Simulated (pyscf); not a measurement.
Atom transfer: F–CH(F)–O–SiH₃ (SMILES FC(F)O[SiH3]) + H• (SMILES [H]) -> F–CH•–O–SiH₃ (SMILES F[CH]O[SiH3]) + HF (SMILES F)

Gas phase, doublet surface, charge 0. Bonds broken: F6–C7. Bonds formed: F6–H9. Optimised with ωB97X-D3(BJ)/def2-SVP in PySCF.

Transition state (Å):

```xyz
10

O     -0.2930    -0.3003     0.3071
Si     0.7551    -0.2645    -1.0506
H      1.9766     0.4974    -0.6916
H      0.0644     0.3336    -2.2200
H      1.0569    -1.6971    -1.2815
F     -0.0339     1.9771     1.6048
C     -0.9698     0.7569     0.7434
F     -1.8958     1.2415    -0.1084
H      0.0562     1.8413     0.1861
H     -1.4608     0.5449     1.6981
```

One imaginary mode, 1416i cm⁻¹; descent along it reached the two sides named.

```
bond   change  reactant side (Å)  saddle  product side
-----  ------  -----------------  ------  ------------
F6–C7  breaks              1.362   1.763           3.6
F6–H9   forms                3.2   1.428         0.934
```

Electronic energies relative to the separated reactants (kcal/mol):

| level | barrier | reaction energy | reverse barrier |
|---|---|---|---|
| ωB97X-D3(BJ)/def2-TZVP | 53.2 | -11.6 | 64.7 |
| PBE/def2-TZVP | 40.1 | -12.3 | 52.3 |
| r²SCAN/def2-TZVP | 44.3 | -13.2 | 57.4 |
| B3LYP-D3(BJ)/def2-TZVP | 46.3 | -15.4 | 61.7 |
| PBE0-D3(BJ)/def2-TZVP | 49.7 | -11.6 | 61.3 |
| M06-2X/def2-TZVP | 56.0 | -10.5 | 66.5 |
| ωB97M-D3(BJ)/def2-TZVP | 51.9 | -11.6 | 63.5 |
| HF/def2-TZVP | 82.0 | -10.3 | 92.3 |

With ωB97M-D3(BJ)/def2-TZVP energies and thermal terms (ideal gas, 1 atm, RRHO with modes under 100 cm⁻¹ raised to 100, one conformer, R ln 2 for chiral ones without a mode under 150 cm⁻¹), in kcal/mol:

| T (K) | ΔH‡ | ΔG‡ | ΔH | ΔG |
|---|---|---|---|---|
| 298 | 52.1 | 58.8 | -9.3 | -12.8 |
| 600 | 51.6 | 65.8 | -9.7 | -16.2 |
| 900 | 51.2 | 73.0 | -10.4 | -19.3 |
| 1200 | 50.9 | 80.3 | -11.3 | -22.1 |

From the product side, O=CH–F + SiH₃• + HF lies, by one bond made or cut, 40.2 kcal/mol under this saddle at ωB97M-D3(BJ). The same reactants have a lower exit, to HO–SiH₃ + F–CH•–F (barrier +38.4 kcal/mol at ωB97M-D3(BJ), against +51.9 kcal/mol here). One saddle was located; it need not be the lowest between these sides. The angle at the transferred F is 59°: a side-on saddle, likely not the lowest.
